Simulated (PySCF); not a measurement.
An unknown is described by computed data only.

Formula: C3H5N3.

| Item | Value |
| --- | --- |
| UV, first state | lowest singlet excitation: 6.48 eV (191 nm, f = 0.000) [TDDFT CAM-B3LYP/def2-SVPD] |
| XPS | C1s 291.2 (×2), C1s 292.4, N1s 405.6 (×2), N1s 407.9 eV [ΔSCF SCAN, pcX-2 on the ionised atom, pcseg-1 elsewhere, spin-free X2C] |
| Triplet | lowest triplet excitation (Tamm–Dancoff): 4.98 eV [TDA CAM-B3LYP/def2-SVPD] |
| Rotational structure | rotational constants A, B, C: 9.542, 3.945, 2.841 GHz [GFN2-xTB] |
| Polarisability | 54.0 au [CAM-B3LYP/def2-SVPD] |
| Dipole | 0.45 D [CAM-B3LYP/def2-SVPD] |

Electronic properties: PySCF, gas phase, density fitting. Levels stand in brackets. Isolated species at its GFN2-xTB geometry, gas phase.

Problem. Propose a structure and show how it fits.

Solution. Numbering: `[CH3:1][n:2]1[n:3][cH:4][cH:5][n:6]1`. Its formula, C3H5N3, gives 3 degrees of unsaturation: 1 ring and 2 π bonds in the structure found (Kekulé form). The core levels belong to: C1s 291.2 eV, aromatic CH next to a ring nitrogen [C4/C5]; C1s 292.4 eV, N-methyl carbon [C1]; N1s 405.6 eV, pyridine-type nitrogen [N3/N6]; N1s 407.9 eV, pyrrole-type nitrogen [N2]. One atom of each topological class was ionised and stands for its class. By its constants the optimised geometry is an asymmetric top. Structure: `n1(C)nccn1`. Computed isomers that give other values at the same levels: `Cn1cncn1` (core binding energies: C1s 291.7, C1s 292.2, C1s 292.6, N1s 404.6, N1s 405.4, N1s 407.4 eV); `Cc1cnn[nH]1` (core binding energies: C1s 291.0, C1s 291.7, C1s 291.9, N1s 405.3, N1s 406.1, N1s 407.3 eV). The assignments are read from this structure; whether some other isomer fits the data as well wasn't checked.

Timing: 4 timed runs behind this (inputs of 11 atoms) took 20 to 71 s of wall time each, on one thread of Arm Neoverse V1 (where recorded). Among them: TDDFT CAM-B3LYP/def2-SVPD, 20 s. Some hosts were shared with other jobs.
